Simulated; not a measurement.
Basis-set extrapolation for `COCCS` (PBE0-D4/def2-TZVP geometry, frozen core). Multiplicity 1, RHF reference.

```tsv
	def2-TZVPP	def2-QZVPP
HF	-590.726354	-590.746992
MP2 correlation	-0.939612	-1.007663
CCSD(T) correlation	-1.032135	not run
```

Energies in hartree. Use E(X) = E(∞) + A·exp(−7.88·√X) for Hartree–Fock and E(X) = E(∞) + B·X^(−2.97) for correlation, with X = 3 and 4, and add CCSD(T) minus MP2 of the smaller set to the MP2 limit.

Problem. What is the CCSD(T) energy at the basis-set limit?

Solution. HF limit: -590.746992 + (-0.020638) × 0.13774 = -590.74983. MP2 limit: -1.007663 + (-0.068051) × 0.74074 = -1.05807. Higher-order term: -1.032135 − (-0.939612) = -0.09252. Total: -591.90042 hartree, 372.6 kJ/mol below CCSD(T)/def2-TZVPP.

Wall time of a run on this molecule: PBE0-D4/def2-TZVP vibrational analysis, 2.2 min. It ran on 4 threads of Intel Xeon 6975P-C. Shared host; development build.
